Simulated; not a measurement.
A short molecular-dynamics run on C3H3ClO (`C#CC(O)Cl`).

```yaml
crystal:
  periodic: [false, false, false]
  atoms:
    - {symbol: C, position_ang: [-0.616189, 1.082314, 1.406030]}
    - {symbol: C, position_ang: [-0.078812, 0.489620, 0.513256]}
    - {symbol: C, position_ang: [0.562633, -0.269914, -0.545659]}
    - {symbol: O, position_ang: [0.237115, -1.604299, -0.544501]}
    - {symbol: Cl, position_ang: [0.150490, 0.519999, -2.135262]}
    - {symbol: H, position_ang: [-1.091322, 1.616745, 2.195002]}
    - {symbol: H, position_ang: [1.647541, -0.201533, -0.482702]}
    - {symbol: H, position_ang: [-0.719256, -1.689931, -0.461963]}
basis:
  gaussian: {orbitals: "6-31G*"}
magnetization: {spin_polarized: true, initial_magnetization: 0}
hamiltonian: {xc: {name: PBE}, dispersion: d3bj}
md: {timestep: 0.5 fs, n_steps: 50, ensemble: nve, temperature: 700, initial_velocities: maxwell_boltzmann, seed: 404}
```

```sh
$ dft run in.yaml --threads 2 --pin off --events-out ev --progress --plain --max-ram 4352MiB
```

```tsv
step	time (fs)	potential energy (eV)	kinetic (eV)	T (K)	conserved (eV)
0	0.0	-17715.3121	0.5429	700	-17714.7692
1	0.5	-17715.2964	0.5277	680	-17714.7687
2	1.0	-17715.2656	0.4978	642	-17714.7678
3	1.5	-17715.2340	0.4672	602	-17714.7668
4	2.0	-17715.2164	0.4499	580	-17714.7664
5	2.5	-17715.2187	0.4518	583	-17714.7669
6	3.0	-17715.2343	0.4665	602	-17714.7678
7	3.5	-17715.2491	0.4805	619	-17714.7686
8	4.0	-17715.2501	0.4812	620	-17714.7689
9	4.5	-17715.2327	0.4640	598	-17714.7686
10	5.0	-17715.2004	0.4324	558	-17714.7680
11	5.5	-17715.1620	0.3945	509	-17714.7674
12	6.0	-17715.1264	0.3594	463	-17714.7670
13	6.5	-17715.1007	0.3339	431	-17714.7668
14	7.0	-17715.0879	0.3211	414	-17714.7668
15	7.5	-17715.0878	0.3208	414	-17714.7670
16	8.0	-17715.0973	0.3300	426	-17714.7673
17	8.5	-17715.1121	0.3445	444	-17714.7676
18	9.0	-17715.1271	0.3592	463	-17714.7679
19	9.5	-17715.1376	0.3694	476	-17714.7682
20	10.0	-17715.1400	0.3716	479	-17714.7683
21	10.5	-17715.1329	0.3647	470	-17714.7682
22	11.0	-17715.1190	0.3512	453	-17714.7678
23	11.5	-17715.1052	0.3380	436	-17714.7673
24	12.0	-17715.0998	0.3327	429	-17714.7670
25	12.5	-17715.1061	0.3387	437	-17714.7673
26	13.0	-17715.1194	0.3514	453	-17714.7680
27	13.5	-17715.1293	0.3606	465	-17714.7686
28	14.0	-17715.1260	0.3572	461	-17714.7688
29	14.5	-17715.1059	0.3373	435	-17714.7686
30	15.0	-17715.0725	0.3045	393	-17714.7680
31	15.5	-17715.0336	0.2661	343	-17714.7675
32	16.0	-17714.9977	0.2307	297	-17714.7671
33	16.5	-17714.9714	0.2045	264	-17714.7669
34	17.0	-17714.9573	0.1903	245	-17714.7670
35	17.5	-17714.9543	0.1871	241	-17714.7672
36	18.0	-17714.9587	0.1912	247	-17714.7675
37	18.5	-17714.9654	0.1976	255	-17714.7679
38	19.0	-17714.9693	0.2011	259	-17714.7682
39	19.5	-17714.9661	0.1978	255	-17714.7683
40	20.0	-17714.9540	0.1858	240	-17714.7682
41	20.5	-17714.9353	0.1675	216	-17714.7678
42	21.0	-17714.9172	0.1501	194	-17714.7671
43	21.5	-17714.9094	0.1427	184	-17714.7667
44	22.0	-17714.9181	0.1513	195	-17714.7668
45	22.5	-17714.9413	0.1738	224	-17714.7675
46	23.0	-17714.9695	0.2014	260	-17714.7681
47	23.5	-17714.9919	0.2234	288	-17714.7685
48	24.0	-17715.0022	0.2338	301	-17714.7685
49	24.5	-17715.0008	0.2327	300	-17714.7681
50	25.0	-17714.9928	0.2252	290	-17714.7676
```

Velocities are drawn at the set temperature; a run this short doesn't reach equilibrium.

Frames (Å, forces in eV/Å):

```xyz
8
time=0.0 fs
C    -0.616    1.082    1.406   -0.755    0.823    1.292
C    -0.079    0.490    0.513    0.785   -0.838   -1.272
C     0.563   -0.270   -0.546   -0.066    0.128    0.438
O     0.237   -1.604   -0.545    0.810   -0.673   -0.032
Cl    0.150    0.520   -2.135   -0.169    0.387   -0.781
H    -1.091    1.617    2.195   -0.177    0.193    0.275
H     1.648   -0.202   -0.483    0.404   -0.041    0.013
H    -0.719   -1.690   -0.462   -0.832    0.021    0.067
8
time=1.0 fs
C    -0.620    1.085    1.413    0.238   -0.278   -0.328
C    -0.073    0.489    0.523    0.735   -0.682   -1.109
C     0.567   -0.274   -0.540    0.145    0.237    0.351
O     0.234   -1.601   -0.543    1.329   -0.852   -0.070
Cl    0.150    0.521   -2.142   -0.139    0.340   -0.588
H    -1.113    1.597    2.154   -0.989    1.069    1.552
H     1.667   -0.226   -0.501   -0.059    0.032    0.081
H    -0.711   -1.721   -0.470   -1.259    0.134    0.110
8
time=2.0 fs
C    -0.624    1.088    1.420    0.935   -0.968   -1.311
C    -0.067    0.488    0.532    0.622   -0.466   -0.862
C     0.572   -0.278   -0.533    0.352    0.306    0.231
O     0.232   -1.599   -0.542    1.153   -1.099   -0.050
Cl    0.149    0.523   -2.148   -0.108    0.297   -0.408
H    -1.144    1.588    2.128   -1.469    1.498    2.144
H     1.687   -0.250   -0.518   -0.487    0.116    0.158
H    -0.714   -1.751   -0.477   -0.997    0.316    0.098
8
time=3.0 fs
C    -0.627    1.090    1.426    0.763   -0.804   -1.072
C    -0.061    0.487    0.541    0.514   -0.277   -0.652
C     0.577   -0.282   -0.527    0.446    0.342    0.094
O     0.231   -1.597   -0.541    0.493   -1.418   -0.003
Cl    0.148    0.525   -2.155   -0.076    0.259   -0.243
H    -1.188    1.592    2.121   -1.111    1.115    1.581
H     1.701   -0.273   -0.534   -0.764    0.207    0.235
H    -0.726   -1.778   -0.483   -0.265    0.576    0.061
8
time=4.0 fs
C    -0.629    1.091    1.431   -0.044   -0.134   -0.161
C    -0.054    0.486    0.548    0.408   -0.113   -0.479
C     0.582   -0.286   -0.520    0.377    0.347   -0.041
O     0.229   -1.597   -0.539   -0.195   -1.713    0.034
Cl    0.147    0.526   -2.162   -0.043    0.223   -0.093
H    -1.243    1.607    2.130   -0.142    0.262    0.404
H     1.709   -0.294   -0.547   -0.837    0.295    0.302
H    -0.741   -1.799   -0.488    0.475    0.835    0.035
8
time=5.0 fs
C    -0.632    1.093    1.436   -0.831    0.437    0.576
C    -0.047    0.484    0.556    0.260    0.068   -0.272
C     0.587   -0.289   -0.514    0.135    0.322   -0.161
O     0.228   -1.597   -0.538   -0.603   -1.882    0.049
Cl    0.146    0.528   -2.169   -0.009    0.186    0.045
H    -1.299    1.624    2.142    0.830   -0.508   -0.617
H     1.708   -0.312   -0.558   -0.694    0.372    0.347
H    -0.752   -1.813   -0.493    0.912    1.004    0.033
8
time=6.0 fs
C    -0.635    1.094    1.441   -1.233    0.643    0.797
C    -0.039    0.483    0.563    0.036    0.298    0.012
C     0.593   -0.292   -0.507   -0.262    0.275   -0.253
O     0.227   -1.598   -0.537   -0.623   -1.871    0.045
Cl    0.145    0.530   -2.176    0.025    0.147    0.176
H    -1.347    1.636    2.148    1.477   -0.963   -1.192
H     1.701   -0.326   -0.565   -0.356    0.430    0.364
H    -0.754   -1.817   -0.497    0.937    1.041    0.051
8
time=7.0 fs
C    -0.639    1.097    1.447   -1.196    0.486    0.529
C    -0.032    0.481    0.570   -0.258    0.570    0.362
C     0.598   -0.295   -0.501   -0.750    0.216   -0.311
O     0.225   -1.601   -0.535   -0.245   -1.674    0.030
Cl    0.144    0.531   -2.183    0.058    0.103    0.301
H    -1.382    1.640    2.144    1.742   -1.105   -1.345
H     1.691   -0.337   -0.569    0.107    0.463    0.351
H    -0.748   -1.811   -0.502    0.542    0.941    0.082
8
time=8.0 fs
C    -0.644    1.099    1.454   -0.750    0.032   -0.118
C    -0.025    0.480    0.578   -0.586    0.842    0.721
C     0.603   -0.297   -0.495   -1.202    0.159   -0.337
O     0.222   -1.604   -0.534    0.450   -1.330    0.013
Cl    0.143    0.533   -2.189    0.090    0.055    0.425
H    -1.400    1.633    2.126    1.624   -0.967   -1.137
H     1.682   -0.343   -0.570    0.560    0.472    0.317
H    -0.736   -1.796   -0.505   -0.187    0.736    0.117
8
time=9.0 fs
C    -0.650    1.102    1.460    0.088   -0.668   -1.057
C    -0.018    0.480    0.586   -0.891    1.059    1.007
C     0.607   -0.300   -0.490   -1.446    0.118   -0.341
O     0.221   -1.609   -0.533    1.187   -0.936    0.006
Cl    0.142    0.535   -2.196    0.119    0.003    0.546
H    -1.403    1.617    2.098    1.086   -0.545   -0.582
H     1.678   -0.344   -0.567    0.827    0.461    0.279
H    -0.726   -1.774   -0.507   -0.969    0.509    0.142
8
time=10.0 fs
C    -0.655    1.104    1.465    1.260   -1.535   -2.164
C    -0.012    0.481    0.595   -1.104    1.155    1.128
C     0.609   -0.302   -0.484   -1.363    0.107   -0.332
O     0.219   -1.613   -0.531    1.493   -0.605    0.019
Cl    0.141    0.537   -2.202    0.145   -0.049    0.666
H    -1.395    1.596    2.065    0.119    0.142    0.282
H     1.681   -0.341   -0.562    0.781    0.433    0.252
H    -0.725   -1.747   -0.508   -1.331    0.353    0.149
8
time=11.0 fs
C    -0.660    1.104    1.469    2.430   -2.313   -3.105
C    -0.007    0.483    0.604   -1.149    1.067    0.997
C     0.611   -0.305   -0.479   -0.977    0.134   -0.308
O     0.219   -1.619   -0.530    1.074   -0.354    0.055
Cl    0.140    0.539   -2.209    0.166   -0.100    0.783
H    -1.387    1.576    2.035   -1.013    0.905    1.210
H     1.692   -0.334   -0.555    0.441    0.386    0.235
H    -0.737   -1.716   -0.507   -0.974    0.275    0.134
8
time=12.0 fs
C    -0.662    1.103    1.470    2.852   -2.508   -3.284
C    -0.002    0.485    0.615   -0.963    0.745    0.547
C     0.612   -0.307   -0.474   -0.447    0.200   -0.260
O     0.219   -1.624   -0.528    0.162   -0.096    0.105
Cl    0.139    0.541   -2.215    0.185   -0.150    0.894
H    -1.388    1.565    2.015   -1.625    1.303    1.678
H     1.708   -0.323   -0.545   -0.040    0.317    0.217
H    -0.758   -1.684   -0.506   -0.124    0.188    0.103
8
time=13.0 fs
C    -0.663    1.100    1.469    1.983   -1.802   -2.352
C     0.001    0.488    0.626   -0.526    0.185   -0.224
C     0.612   -0.309   -0.470    0.050    0.292   -0.185
O     0.220   -1.629   -0.527   -0.753    0.233    0.157
Cl    0.138    0.542   -2.221    0.202   -0.199    0.999
H    -1.403    1.566    2.012   -1.201    1.032    1.351
H     1.722   -0.310   -0.533   -0.485    0.227    0.184
H    -0.779   -1.649   -0.503    0.729    0.032    0.070
8
time=14.0 fs
C    -0.661    1.096    1.466    0.248   -0.506   -0.712
C     0.004    0.491    0.637    0.094   -0.537   -1.207
C     0.613   -0.311   -0.465    0.396    0.391   -0.092
O     0.220   -1.635   -0.525   -1.340    0.617    0.204
Cl    0.138    0.544   -2.226    0.219   -0.244    1.096
H    -1.430    1.576    2.021   -0.101    0.338    0.540
H     1.733   -0.294   -0.519   -0.771    0.122    0.129
H    -0.794   -1.614   -0.499    1.255   -0.182    0.041
8
time=15.0 fs
C    -0.660    1.091    1.462   -1.479    0.783    0.911
C     0.007    0.494    0.647    0.738   -1.261   -2.186
C     0.614   -0.312   -0.461    0.543    0.479    0.002
O     0.219   -1.640   -0.524   -1.490    1.001    0.240
Cl    0.137    0.546   -2.231    0.236   -0.286    1.182
H    -1.458    1.590    2.035    0.948   -0.325   -0.227
H     1.736   -0.277   -0.504   -0.840    0.015    0.054
H    -0.798   -1.581   -0.496    1.343   -0.405    0.022
8
time=16.0 fs
C    -0.660    1.087    1.459   -2.627    1.660    2.017
C     0.011    0.496    0.655    1.196   -1.794   -2.897
C     0.615   -0.313   -0.456    0.482    0.537    0.078
O     0.217   -1.644   -0.522   -1.191    1.326    0.259
Cl    0.137    0.547   -2.236    0.254   -0.323    1.256
H    -1.477    1.601    2.047    1.579   -0.733   -0.695
H     1.731   -0.259   -0.489   -0.676   -0.084   -0.035
H    -0.788   -1.551   -0.491    0.983   -0.590    0.017
8
time=17.0 fs
C    -0.662    1.084    1.457   -2.968    1.941    2.371
C     0.016    0.496    0.660    1.289   -1.976   -3.131
C     0.616   -0.314   -0.452    0.231    0.551    0.120
O     0.215   -1.648   -0.520   -0.483    1.547    0.259
Cl    0.136    0.549   -2.241    0.271   -0.352    1.315
H    -1.482    1.605    2.053    1.740   -0.851   -0.830
H     1.719   -0.243   -0.474   -0.304   -0.165   -0.131
H    -0.770   -1.528   -0.487    0.223   -0.695    0.027
8
time=18.0 fs
C    -0.666    1.082    1.458   -2.447    1.578    1.914
C     0.022    0.495    0.664    0.951   -1.756   -2.823
C     0.618   -0.314   -0.447   -0.144    0.512    0.115
O     0.212   -1.650   -0.518    0.449    1.651    0.243
Cl    0.136    0.550   -2.245    0.287   -0.374    1.359
H    -1.469    1.601    2.051    1.447   -0.680   -0.636
H     1.705   -0.228   -0.460    0.195   -0.225   -0.224
H    -0.749   -1.510   -0.483   -0.739   -0.706    0.052
8
time=19.0 fs
C    -0.672    1.082    1.460   -1.139    0.634    0.736
C     0.028    0.492    0.665    0.266   -1.211   -2.085
C     0.620   -0.314   -0.442   -0.510    0.422    0.059
O     0.210   -1.652   -0.515    1.188    1.686    0.222
Cl    0.135    0.552   -2.249    0.301   -0.387    1.388
H    -1.444    1.590    2.043    0.699   -0.207   -0.094
H     1.693   -0.215   -0.449    0.668   -0.269   -0.303
H    -0.736   -1.500   -0.478   -1.473   -0.668    0.076
8
time=20.0 fs
C    -0.679    1.082    1.462    0.654   -0.672   -0.880
C     0.035    0.489    0.664   -0.570   -0.513   -1.154
C     0.621   -0.314   -0.438   -0.698    0.303   -0.044
O     0.208   -1.653   -0.513    1.283    1.734    0.219
Cl    0.135    0.553   -2.253    0.310   -0.391    1.402
H    -1.412    1.578    2.034   -0.384    0.513    0.737
H     1.687   -0.205   -0.440    0.922   -0.312   -0.361
H    -0.736   -1.496   -0.472   -1.517   -0.662    0.080
8
time=21.0 fs
C    -0.685    1.082    1.464    2.251   -1.861   -2.355
C     0.041    0.485    0.663   -1.331    0.146   -0.288
C     0.622   -0.313   -0.433   -0.598    0.181   -0.182
O     0.207   -1.652   -0.510    0.705    1.810    0.241
Cl    0.135    0.554   -2.256    0.313   -0.386    1.406
H    -1.383    1.571    2.032   -1.332    1.179    1.515
H     1.690   -0.198   -0.434    0.838   -0.367   -0.393
H    -0.750   -1.498   -0.465   -0.845   -0.702    0.055
8
time=22.0 fs
C    -0.690    1.080    1.464    2.818   -2.314   -2.943
C     0.046    0.481    0.661   -1.851    0.626    0.328
C     0.622   -0.312   -0.428   -0.257    0.071   -0.342
O     0.207   -1.651   -0.508   -0.121    1.844    0.274
Cl    0.135    0.555   -2.258    0.313   -0.377    1.401
H    -1.367    1.575    2.045   -1.466    1.297    1.662
H     1.700   -0.194   -0.433    0.461   -0.428   -0.397
H    -0.772   -1.507   -0.458    0.103   -0.719    0.017
8
time=23.0 fs
C    -0.693    1.077    1.461    2.207   -1.851   -2.407
C     0.050    0.477    0.659   -2.066    0.871    0.623
C     0.622   -0.311   -0.424    0.164   -0.027   -0.509
O     0.206   -1.648   -0.505   -0.766    1.775    0.296
Cl    0.134    0.556   -2.261    0.312   -0.366    1.393
H    -1.364    1.590    2.073   -0.694    0.728    0.991
H     1.715   -0.195   -0.435   -0.038   -0.476   -0.371
H    -0.793   -1.523   -0.451    0.881   -0.654   -0.015
8
time=24.0 fs
C    -0.694    1.072    1.457    1.089   -0.921   -1.263
C     0.052    0.475    0.658   -2.005    0.903    0.629
C     0.622   -0.310   -0.420    0.498   -0.120   -0.669
O     0.205   -1.644   -0.502   -1.030    1.598    0.295
Cl    0.135    0.556   -2.263    0.310   -0.354    1.383
H    -1.367    1.613    2.110    0.345   -0.114   -0.027
H     1.730   -0.200   -0.441   -0.483   -0.489   -0.319
H    -0.806   -1.545   -0.444    1.276   -0.504   -0.029
8
time=25.0 fs
C    -0.693    1.066    1.452    0.085   -0.014   -0.106
C     0.052    0.473    0.658   -1.744    0.781    0.426
C     0.623   -0.309   -0.417    0.639   -0.209   -0.806
O     0.204   -1.640   -0.498   -0.864    1.340    0.265
Cl    0.135    0.557   -2.264    0.309   -0.341    1.373
H    -1.368    1.634    2.147    1.104   -0.800   -0.883
H     1.740   -0.209   -0.450   -0.760   -0.459   -0.252
H    -0.807   -1.572   -0.437    1.231   -0.299   -0.017
```

It took 97 s on 2 threads of an Arm Neoverse V2 on a shared host, with 0.14 GiB of host memory at the peak.
